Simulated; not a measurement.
Species: sum formula BHF$_{2}$ (charge 0, singlet). SMILES: B(F)F
Geometry from a B3LYP-D3(BJ)/def2-TZVP optimisation:
```
B
F 1 1.3177
F 1 1.3177 2 118.08
H 1 1.1868 2 120.96 3 -180.00
```

Wanted: vertical triplet-singlet gap (E(triplet) - E(singlet); each state is the SCF solution reached for its spin), in kcal/mol. Cores are frozen in the correlated levels unless marked. UHF or UKS for open shells. Spin-orbit coupling is left out. No relativistic terms. CBS marks a two-point X^-3 extrapolation of the correlation energy; Hartree-Fock from the larger set. [CCSD(T)-MP2]/basis is that difference in the basis named.

```csv
level,program,vertical triplet-singlet gap (kcal/mol),minus last row
HF/aug-cc-pVTZ,unnamed code,184.0,-6.4
SVWN5/def2-TZVPD,unnamed code,167.0,-23.4
r2SCAN/def2-TZVPD,unnamed code,170.3,-20.1
B2PLYP/def2-TZVPD,unnamed code,184.0,-6.4
MP2/aug-cc-pVDZ,unnamed code,190.6,0.2
RI-MP2/aug-cc-pVTZ,unnamed code,191.6,1.2
"RI-MP2/CBS(aug-cc-pVTZ,aug-cc-pVQZ)+[CCSD(T)-MP2]/aug-cc-pVTZ",unnamed code,190.4,0.0
```
